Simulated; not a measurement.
Input file for the program: R-CCSD(T)/aug-cc-pV(T+d)Z on HCl (SMILES Cl). Files ending in .json are basis or fitting sets from the Basis Set Exchange.

Input:
```yaml
crystal:
  periodic: [false, false, false]
  atoms:
    - {symbol: Cl, position_ang: [0.16152269, 0.47010764, 0.07032463]}
    - {symbol: H, position_ang: [-0.60971618, -0.44580183, -0.39279105]}
basis:
  gaussian:
    orbitals: aug-cc-pV_T+d_Z.json
magnetization: {spin_polarized: false}
correlation: {method: ccsd_t, electrons: outside_noble_gas}
scf: {lower_state_search: off}
```

Program output:

```
WARN dft: RAYON_NUM_THREADS=1 ignored (pool sized by the plan → 1); use --threads N
Functional definition: HF
these checks for a lower state are left out or cut short: stability, starts, cluster_reference, orbital_swaps, neighbouring_geometries, increment
integrals: 0.05 GiB planned
446 factors; integrals over basis functions are off by at most 2.0e-3 eV
mean field: 0.10 GiB planned
mean field evaluation 1: about -12519.7875 eV, gradient 1.0e1 eV
mean field evaluation 2: about -12519.7882 eV, gradient 1.0e1 eV
mean field evaluation 4: about -12520.1812 eV, gradient 1.1e0 eV
mean field evaluation 8: about -12520.1898 eV, gradient 2.1e-5 eV
mean field -12520.18977082 eV, -460.1084875881 hartree, gradient 1.5e-6 eV, S^2 0.000000; 0 other end points of the search recorded, 0 dependent functions left out
5 core orbitals not correlated
reference -12520.18977082 eV, -460.1084875881 hartree; 4, 4 occupied and 69, 69 virtual orbitals, 446 factors
second order -5.66326238 eV of doubles, -0.00000000 eV of singles
coupled cluster: 0.13 GiB planned
cycle   1  -6.07285313 eV  change   -4.1e-1 eV  update   4.0e-2
cycle   2  -6.20836387 eV  change   -1.4e-1 eV  update   1.2e-2
cycle   3  -6.21606908 eV  change   -7.7e-3 eV  update   3.0e-3
cycle   4  -6.21535968 eV  change    7.1e-4 eV  update   8.3e-4
cycle   5  -6.21515750 eV  change    2.0e-4 eV  update   1.7e-4
cycle   6  -6.21512619 eV  change    3.1e-5 eV  update   5.2e-5
cycle   7  -6.21512899 eV  change   -2.8e-6 eV  update   1.5e-5
cycle   8  -6.21512890 eV  change    9.6e-8 eV  update   4.1e-6
perturbative correction -0.23914182 eV, -0.0087882997 hartree
Total energy: -12526.64404153 eV, -460.3456776620 hartree
Checks for a lower state left out: stability, starts, cluster_reference, orbital_swaps, neighbouring_geometries, increment
```

Self-consistency was reached.

Cost: roughly 0.8 core-seconds.
